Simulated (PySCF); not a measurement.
C₄H₁₁P.
Atom-mapped SMILES: `[CH3:1][CH2:2][PH:3][CH2:4][CH3:5]` (hydrogens: H6, H7, H8 on C1; H9, H10 on C2; H11 on P3; H12, H13 on C4; H14, H15, H16 on C5)

The same species was optimised twice, with GFN2-xTB and with PBE0-D3(BJ)/def2-SVP (PySCF), and the same property calculations (PySCF, gas phase) were run on both structures.

```csv
coordinate,GFN2-xTB,PBE0-D3(BJ)/def2-SVP,change
P3–H11 (Å),1.404,1.432,+0.028
C5–H14 (Å),1.088,1.101,+0.013
C5–H15 (Å),1.088,1.102,+0.014
C1–H6 (Å),1.088,1.101,+0.013
C1–H8 (Å),1.089,1.102,+0.013
C1–H7 (Å),1.089,1.101,+0.012
C5–H16 (Å),1.089,1.101,+0.012
C4–H13 (Å),1.094,1.103,+0.009
C4–H12 (Å),1.095,1.104,+0.009
C2–H10 (Å),1.095,1.104,+0.009
C2–H9 (Å),1.094,1.103,+0.009
C2–P3 (Å),1.865,1.863,-0.002
P3–C4 (Å),1.865,1.863,-0.002
C1–C2 (Å),1.523,1.522,-0.001
C4–C5 (Å),1.523,1.522,-0.001
C2–P3–C4 (°),97.8,100.2,+2.4
C4–P3–H11 (°),95.2,96.8,+1.6
C2–P3–H11 (°),95.2,96.8,+1.6
H12–C4–H13 (°),108.0,106.6,-1.4
H9–C2–H10 (°),108.0,106.6,-1.4
H15–C5–H16 (°),108.5,107.5,-1.0
H7–C1–H8 (°),108.5,107.5,-1.0
P3–C4–C5 (°),111.5,112.4,+0.9
C1–C2–P3–C4 (°),169,168,-1
C2–P3–C4–C5 (°),-168,-169,-1
```

Rotational constants: A = 12599, B = 1675, C = 1566 MHz (GFN2-xTB) against A = 12851, B = 1642, C = 1540 MHz (PBE0-D3(BJ)/def2-SVP). Point groups within 0.08 Å: Cs and Cs.

On the GFN2-xTB structure: HOMO (eV) -6.77 [PBE0/pcSseg-1]; LUMO (eV) 0.89 [PBE0/pcSseg-1]; dipole (D) 1.34 [PBE0/pcSseg-1]; GIAO shielding of C1/C5 (mean) (ppm) 172.5 [PBE0/pcSseg-1]; GIAO shielding of C2/C4 (mean) (ppm) 163.7 [PBE0/pcSseg-1]; GIAO shielding of P3 (ppm) 400.2 [PBE0/pcSseg-1].

Question: What do these properties become on the PBE0-D3(BJ)/def2-SVP structure?

Answer: 
```
                                    property          level  on GFN2-xTB  on PBE0-D3(BJ)/def2-SVP  change
                                   HOMO (eV)  PBE0/pcSseg-1        -6.77                    -6.65   +0.12
                                   LUMO (eV)  PBE0/pcSseg-1         0.89                     0.91   +0.02
                                  dipole (D)  PBE0/pcSseg-1         1.34                     1.38   +0.04
energy, GFN2-xTB geometry as zero (kcal/mol)  PBE0/pcSseg-1          0.0                     -0.8    -0.8
        GIAO shielding of C1/C5 (mean) (ppm)  PBE0/pcSseg-1        172.5                    170.9    -1.6
        GIAO shielding of C2/C4 (mean) (ppm)  PBE0/pcSseg-1        163.7                    163.6    -0.1
                  GIAO shielding of P3 (ppm)  PBE0/pcSseg-1        400.2                    385.8   -14.4
```

The heavy atoms differ by 0.025 Å rms after alignment. Among all bonds P3–H11 changes most (+0.028 Å). Changes are differences of the printed values. Neither structure is proved a minimum here.

Conformer computed: `[CH3:1][CH2:2][PH:3][CH2:4][CH3:5]`: C1–C2–P3–C4 168°, C2–P3–C4–C5 -169°.

Wall-clock times with 16 atoms in the input: PBE0/pcSseg-1 NMR shielding (2 runs), 12 to 16 s each; PBE0-D3(BJ)/def2-SVP geometry optimisation, 30 s. They ran on one thread of Arm Neoverse V1 (where recorded). Each time covers all that its run computed. Some hosts were shared with other jobs, which can slow a run.
